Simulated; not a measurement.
# Volume per atom (Å³) in related cells

A. Nb (bcc, Im-3m)
B. Ta (bcc, Im-3m)
C. Pd (fcc, Fm-3m)
D. Pt (fcc, Fm-3m)
E. Ag (fcc, Fm-3m)
F. Au (fcc, Fm-3m)

Computed with an electronic-structure code (plane waves, PAW), its PAW set soft_1. Each column's cells are at rest at that level. The structures are the rest points that the relaxations reached, not proven lowest.

```
cell    PBE  r2SCAN (own geometry)
----  -----  ---------------------
A     18.15                  18.05
B     18.31                  18.07
C     15.35                  14.99
D     15.67                  15.31
E     17.85                  17.29
F     17.97                  17.54
```

With PBE the value is lowest for C and highest for B. With r2SCAN (own geometry) the value is lowest for C and highest for B.

The program is an electronic-structure code.
